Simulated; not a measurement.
System: chalcopyrite AgGaSe₂. Method: LDA (plane waves, PAW).

Settings: plane-wave cutoff 520 eV, 8×8×8 k mesh, Fermi–Dirac smearing 0.01 eV, no spin polarisation, scalar-relativistic PAW data made under PBE.

Energies at three volumes about the minimum:

| V (Å³/atom) | E − E_lowest (meV/atom) |
|---|---|
| 22.996 | 2.05 |
| 23.465 | 0.00 |
| 23.934 | 1.90 |

**Question.** Fit a parabola by hand: where is the minimum, and what is the bulk modulus?

**Answer.** Slopes: (0.00 − 2.05)/(23.465 − 22.996) = -4.371 and (1.90 − 0.00)/(23.934 − 23.465) = 4.051 meV/Å³. Curvature E″ = 2 × (4.051 − (-4.371))/(23.934 − 22.996) = 17.957 meV/Å⁶. From the middle of the first interval, the slope vanishes at V0 = 23.2305 − (-4.371)/17.957 = 23.474 Å³/atom. B = V0 E″ = 23.474 × 17.957 meV/Å³ × 0.1602 GPa per meV/Å³ = 67.5 GPa. The full Birch–Murnaghan fit to all volumes gives V0 = 23.465 Å³/atom and B0 = 67.4 GPa.

Shape and atoms are relaxed at each volume.

The program is an electronic-structure code.
